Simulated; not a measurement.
Input file:

```yaml
crystal:
  periodic: [false, false, false]
  atoms:
    - {symbol: Al, position_ang: [0.000000, 0.000000, 0.000000]}
    - {symbol: Be, position_ang: [0.000000, 0.000000, 2.123000]}
basis:
  gaussian: {orbitals: def2-SVP}
magnetization: {spin_polarized: false, initial_magnetization: 1}
hamiltonian: {pseudopotentials: {relativity: scalar}}
correlation: {active_space: {ras: {orbitals: [2, 1, 18], electrons: 5, max_holes: 3, max_particles: 3}, fixed_orbitals: true}}
output: {forces: true}
```

```sh
$ dft run in.yaml --threads 1 --pin off --events-out ev --progress --plain --max-ram 2393MiB
```

(1) Roughly how long does this take on 1 thread of AMD EPYC 7B13, shared host, and how much host memory?

```
286 factors; integrals over basis functions are off by at most 3.6e-4 eV
mean field evaluation 1: about -6985.4473 eV, gradient 4.4e0 eV
mean field evaluation 2: about -6985.4814 eV, gradient 4.5e0 eV
mean field evaluation 4: about -6985.7754 eV, gradient 8.4e-1 eV
mean field evaluation 8: about -6985.8143 eV, gradient 2.8e-1 eV
mean field evaluation 16: about -6985.8211 eV, gradient 1.7e-6 eV
mean field evaluation 32: about -6985.6535 eV, gradient 3.0e0 eV
mean field evaluation 64: about -6985.8894 eV, gradient 5.8e-1 eV
mean field -6985.89712801 eV, -256.7269842433 hartree, gradient 9.5e-7 eV, S^2 0.750000; 6 other end points of the search recorded, 0 dependent functions left out
reference -6985.89712801 eV, -256.7269842433 hartree; 9, 8 occupied and 18, 19 virtual orbitals, 286 factors
state -6988.57583520 eV, -256.8254249169 hartree
the calculation of the forces begins
Total energy: -6988.57583520 eV, -256.8254249169 hartree
Relativity: scalar
Atom 0 at     0.000000     0.000000     0.000000 Å, force    -0.000000    -0.000000    -2.363602 eV/Å
Atom 1 at     0.000000     0.000000     2.123000 Å, force     0.000000     0.000000     2.363602 eV/Å
Dipole moment:    -0.000000     0.000000     0.048285 e Å
```

Forces (eV/Å):
```
Al   0.000  0.000 -2.364
Be   0.000  0.000  2.364
```

Answers

(1) 1.7 s wall and 0.1 GiB.
